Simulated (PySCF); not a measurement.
# [HO2]− (hydroperoxide(1-)): levels of theory compared

Aim: a comparison of 6 runs (HF/def2-SVP, B3LYP/6-31G*, B3LYP/cc-pVDZ, MP2/cc-pVDZ, MP2/aug-cc-pVDZ) of [HO2]− (hydroperoxide(1-)). The job is set up through a Python script.

The results are computed with PySCF 2.14.0.

### 1 Starting point

[HO2]−: 3 atoms, total charge -1, spin state singlet. As SMILES, `[O-]O`. The coordinates come from a PBE0-D4/def2-TZVPD relaxation.

Bond lengths: O1–O2 1.479 Å, O2–H3 0.961 Å. Angles: O1–O2–H3 100.1°.

### 2 Energy and forces at HF/def2-SVP (run 1)

Input file geometry.xyz:

```xyz
3

O     -0.357760     1.025590    -0.080830
O     -0.242260    -0.445880    -0.180750
H      0.600030    -0.579720     0.261570
```

Input file calc.py:

```python
from pyscf import gto, scf

mol = gto.Mole()
mol.atom = 'geometry.xyz'
mol.spin = 0
mol.max_memory = 1860
mol.basis = 'def2-svp'
mol.verbose = 3
mol.charge = -1
mol.build()

mf = scf.RHF(mol)
mf.conv_tol = 1e-10
mf.kernel()
if not mf.converged:
    mf = mf.newton().run(mf.mo_coeff, mf.mo_occ)

e_tot = mf.e_tot
print('E = %.10f Eh' % e_tot)
grad = mf.nuc_grad_method().kernel()
mf.analyze()
```

Launch:

```console
OMP_NUM_THREADS=1 python calc.py
```

What it wrote:

```text
converged SCF energy = -150.006688426517
E = -150.0066884265 Eh
--------------- RHF gradients ---------------
         x                y                z
0 O     0.0006794258     0.0054969432     0.0009761517
1 O    -0.0187192020    -0.0045710006    -0.0106639959
2 H     0.0180397762    -0.0009259426     0.0096878442
----------------------------------------------
**** MO energy ****
MO #1   energy= -20.2658691825211  occ= 2
MO #2   energy= -20.1823192387063  occ= 2
MO #3   energy= -1.0488942695489   occ= 2
MO #4   energy= -0.753060346847486 occ= 2
MO #5   energy= -0.352524082766803 occ= 2
MO #6   energy= -0.25285187293861  occ= 2
MO #7   energy= -0.216302001862858 occ= 2
MO #8   energy= -0.0931592227263049 occ= 2
MO #9   energy= -0.0673891373076509 occ= 2
MO #10  energy= 0.430371302126846  occ= 0
MO #11  energy= 0.643595306557212  occ= 0
MO #12  energy= 1.12099625883328   occ= 0
MO #13  energy= 1.44114743074998   occ= 0
MO #14  energy= 1.47016134451888   occ= 0
MO #15  energy= 1.48788116590978   occ= 0
MO #16  energy= 1.56522949028327   occ= 0
MO #17  energy= 1.57547611028882   occ= 0
MO #18  energy= 1.61760060824319   occ= 0
MO #19  energy= 1.77052935685035   occ= 0
MO #20  energy= 1.85698843412038   occ= 0
MO #21  energy= 1.96826969183782   occ= 0
MO #22  energy= 2.12055910111136   occ= 0
MO #23  energy= 2.84283752987286   occ= 0
MO #24  energy= 3.05154861195385   occ= 0
MO #25  energy= 3.11080445884372   occ= 0
MO #26  energy= 3.26381728370577   occ= 0
MO #27  energy= 3.38013363468624   occ= 0
MO #28  energy= 3.39384725106565   occ= 0
MO #29  energy= 3.65331060236658   occ= 0
MO #30  energy= 3.72949214738291   occ= 0
MO #31  energy= 3.86368607287145   occ= 0
MO #32  energy= 4.26328788338998   occ= 0
MO #33  energy= 4.54869594628881   occ= 0
 ** Mulliken atomic charges  **
charge of    0O =     -0.72195
charge of    1O =     -0.52870
charge of    2H =      0.25065

WARN: System has nonzero charge -1; the dipole moment is origin-dependent.
Location of origin: [0. 0. 0.]

Dipole moment(X, Y, Z, Debye):  2.79338, -2.86446,  1.19945
```

It took 0.82 s on 1 thread of Intel Xeon Platinum 8488C (Sapphire Rapids), shared host; peak memory 0.12 GiB.

### 3 Energy and gradient at B3LYP/6-31G(d) (spherical functions) (run 2)

Input file start.xyz:

```xyz
3

O     -0.357760     1.025590    -0.080830
O     -0.242260    -0.445880    -0.180750
H      0.600030    -0.579720     0.261570
```

Input file run.py:

```python
from pyscf import gto, dft

mol = gto.Mole()
mol.atom = 'start.xyz'
mol.max_memory = 1860
mol.charge = -1
mol.basis = '6-31g*'
mol.verbose = 4
mol.build()

calc0 = dft.RKS(mol, xc='b3lyp')
calc0.conv_tol = 1e-10
calc0.grids.level = 5
calc0.kernel()
if not calc0.converged:
    calc0 = calc0.newton().run(calc0.mo_coeff, calc0.mo_occ)

etot = calc0.e_tot
print(f'total energy: {etot:.8f} hartree')
grad = calc0.nuc_grad_method().kernel()
calc0.analyze()
```

Launch:

```console
OMP_NUM_THREADS=1 python run.py
```

What it wrote:

```text
PySCF version 2.14.0

[INPUT] num. atoms = 3
[INPUT] num. electrons = 18
[INPUT] charge = -1
[INPUT] spin (= nelec alpha-beta = 2S) = 0
[INPUT] symmetry False subgroup None
[INPUT] Mole.unit = angstrom
[INPUT] Symbol           X                Y                Z      unit          X                Y                Z       unit  Magmom
[INPUT]  1 O     -0.357760000000   1.025590000000  -0.080830000000 AA   -0.676068418324   1.938084216093  -0.152746562649 Bohr   0.0
[INPUT]  2 O     -0.242260000000  -0.445880000000  -0.180750000000 AA   -0.457805050937  -0.842591084421  -0.341567997015 Bohr   0.0
[INPUT]  3 H      0.600030000000  -0.579720000000   0.261570000000 AA    1.133892366523  -1.095512028933   0.494295662402 Bohr   0.0

[... 73 lines left out ...]
Total Energy =                        -150.881683882547975
[... 4 lines left out ...]
DFT Exchange-Correlation Energy =      -17.810896704729878
[... 6 lines left out ...]
MO #5   energy= -0.158459702412403 occ= 2
[... 4 lines left out ...]
MO #10  energy= 0.333182624703936  occ= 0
[... 4 lines left out ...]
MO #15  energy= 1.23422653031779   occ= 0
[... 4 lines left out ...]
MO #20  energy= 1.79479407385166   occ= 0
[... 4 lines left out ...]
MO #25  energy= 2.26003268488053   occ= 0
[... 4 lines left out ...]
MO #30  energy= 3.33701831126002   occ= 0
[... 37 lines left out ...]
WARN: System has nonzero charge -1; the dipole moment is origin-dependent.
Location of origin: [0. 0. 0.]

Dipole moment(X, Y, Z, Debye):  2.72513, -3.10454,  1.13588
```

It took 3.3 s on 1 thread of Intel Xeon Platinum 8488C (Sapphire Rapids), shared host; peak memory 0.36 GiB.

Runs 3 to 4 aren't shown in full; the table further down has their settings and results.

### 4 Energy and gradient at MP2/cc-pVDZ (run 5)

Input file run.py:

```python
import pyscf.grad
from pyscf import gto, mp

mol = gto.M(
    atom=[
    ('O', (-0.357760, 1.025590, -0.080830)),
    ('O', (-0.242260, -0.445880, -0.180750)),
    ('H', (0.600030, -0.579720, 0.261570)),
],
    max_memory=1860,
    charge=-1,
    basis='cc-pvdz',
    verbose=4,
)

mf = mol.RHF()
mf.conv_tol = 1e-10
mf.kernel()
if not mf.converged:
    mf = mf.newton().run(mf.mo_coeff, mf.mo_occ)

pt = mp.MP2(mf, frozen=2).run()
e_final = pt.e_tot
print(f'total energy: {e_final:.8f} hartree')
grad = pt.Gradients().kernel()
mf.analyze()
```

Launch:

```console
OMP_NUM_THREADS=1 python run.py
```

What it wrote:

```text
PySCF version 2.14.0

[INPUT] num. atoms = 3
[INPUT] num. electrons = 18
[INPUT] charge = -1
[INPUT] spin (= nelec alpha-beta = 2S) = 0
[INPUT] symmetry False subgroup None
[INPUT] Mole.unit = angstrom
[INPUT] Symbol           X                Y                Z      unit          X                Y                Z       unit  Magmom
[INPUT]  1 O     -0.357760000000   1.025590000000  -0.080830000000 AA   -0.676068418324   1.938084216093  -0.152746562649 Bohr   0.0
[INPUT]  2 O     -0.242260000000  -0.445880000000  -0.180750000000 AA   -0.457805050937  -0.842591084421  -0.341567997015 Bohr   0.0
[INPUT]  3 H      0.600030000000  -0.579720000000   0.261570000000 AA    1.133892366523  -1.095512028933   0.494295662402 Bohr   0.0

[... 50 lines left out ...]
converged SCF energy = -150.140088638322
[... 19 lines left out ...]
Two-electron Energy =                   93.190286576491602
[... 6 lines left out ...]
MO #3   energy= -1.06399547001376  occ= 2
[... 4 lines left out ...]
MO #8   energy= -0.0866802044548347 occ= 2
[... 4 lines left out ...]
MO #13  energy= 1.46153901095422   occ= 0
[... 4 lines left out ...]
MO #18  energy= 1.67843656146953   occ= 0
[... 4 lines left out ...]
MO #23  energy= 2.74149633841811   occ= 0
[... 4 lines left out ...]
MO #28  energy= 3.36745883554897   occ= 0
[... 4 lines left out ...]
MO #33  energy= 4.51961301238001   occ= 0
[... 40 lines left out ...]
WARN: System has nonzero charge -1; the dipole moment is origin-dependent.
Location of origin: [0. 0. 0.]

Dipole moment(X, Y, Z, Debye):  2.73705, -2.79272,  1.17681
```

Wall time 0.97 s (1 thread of Intel Xeon Platinum 8488C (Sapphire Rapids), shared host); peak memory 0.14 GiB.

### 5 Energy and gradient at MP2/aug-cc-pVDZ (run 6)

Input file calc.py:

```python
from pyscf import gto, scf, mp

molecule = gto.M(
    atom=[
    ('O', (-0.357760, 1.025590, -0.080830)),
    ('O', (-0.242260, -0.445880, -0.180750)),
    ('H', (0.600030, -0.579720, 0.261570)),
],
    basis='aug-cc-pvdz',
    max_memory=1860,
    charge=-1,
    verbose=4,
)

mf = scf.RHF(molecule)
mf.conv_tol = 1e-10
mf.kernel()
if not mf.converged:
    mf = mf.newton().run(mf.mo_coeff, mf.mo_occ)

pt = mp.MP2(mf, frozen=2).run()
energy = pt.e_tot
print(f'total energy: {energy:.8f} hartree')
grad = pt.nuc_grad_method().kernel()
dip = mf.dip_moment()
pop, q = mf.mulliken_pop()
```

Launch:

```console
OMP_NUM_THREADS=1 python calc.py
```

What it wrote:

```text
PySCF version 2.14.0

[INPUT] num. atoms = 3
[INPUT] num. electrons = 18
[INPUT] charge = -1
[INPUT] spin (= nelec alpha-beta = 2S) = 0
[INPUT] symmetry False subgroup None
[INPUT] Mole.unit = angstrom
[INPUT] Symbol           X                Y                Z      unit          X                Y                Z       unit  Magmom
[INPUT]  1 O     -0.357760000000   1.025590000000  -0.080830000000 AA   -0.676068418324   1.938084216093  -0.152746562649 Bohr   0.0
[INPUT]  2 O     -0.242260000000  -0.445880000000  -0.180750000000 AA   -0.457805050937  -0.842591084421  -0.341567997015 Bohr   0.0
[INPUT]  3 H      0.600030000000  -0.579720000000   0.261570000000 AA    1.133892366523  -1.095512028933   0.494295662402 Bohr   0.0

[... 52 lines left out ...]
converged SCF energy = -150.184754549331
[... 8 lines left out ...]
total energy: -150.61107861 hartree
[... 7 lines left out ...]
WARN: System has nonzero charge -1; the dipole moment is origin-dependent.
[... 2 lines left out ...]
Dipole moment(X, Y, Z, Debye):  2.81369, -3.07253,  1.18749
[... 59 lines left out ...]
charge of    2H =      0.13773
```

Run time: 1.8 s. Hardware: 1 thread of Intel Xeon Platinum 8488C (Sapphire Rapids), shared host; peak memory 0.24 GiB.

### 6 All runs side by side

```
run                               level  integration grid  Cartesian functions  energy (Eh)  HOMO energy (eV)  LUMO energy (eV)  HOMO–LUMO gap (eV)  wall time
  1                         HF/def2-SVP                 –                   no  -150.006688             -1.83             11.71               13.54     0.82 s
  2  B3LYP/6-31G* (spherical functions)                 5                   no  -150.881684              3.99              9.07                5.08      3.3 s
  3  B3LYP/6-31G* (Cartesian functions)                 5                  yes  -150.886071              3.94              8.99                5.04      3.3 s
  4                       B3LYP/cc-pVDZ                 5                   no  -150.897581              4.09              8.33                4.24      3.6 s
  5                         MP2/cc-pVDZ                 –                   no  -150.512466             -1.64             11.98               13.63     0.97 s
  6                     MP2/aug-cc-pVDZ                 –                   no  -150.611079             -2.96              5.10                8.06      1.8 s
```

### 7 Results

| quantity | value |
| --- | --- |
| run 6: total energy | -150.61108 Eh |
| run 6: HOMO energy (Hartree–Fock orbitals) | -2.96 eV |
| run 6: LUMO energy (Hartree–Fock orbitals) | 5.10 eV |
| run 6: HOMO–LUMO gap (to an unbound level, set by the basis) | 8.06 eV |
| run 6: correlation energy (2 core orbitals frozen) | -426.3 mEh |
| run 6: largest force on an atom | 0.881 eV/Å |

**Reading.** Over runs 1, 2, 3, 4 the HOMO–LUMO gap runs from 4.24 eV (B3LYP/cc-pVDZ) to 13.54 eV (HF/def2-SVP). The two ends differ in method and basis. The empty levels of an anion lie above zero and hang on the basis. In runs 2, 3, 4 the HOMO lies above zero, so the outermost electron may be held by the basis alone. All runs together took 14 s, the longest 3.6 s.
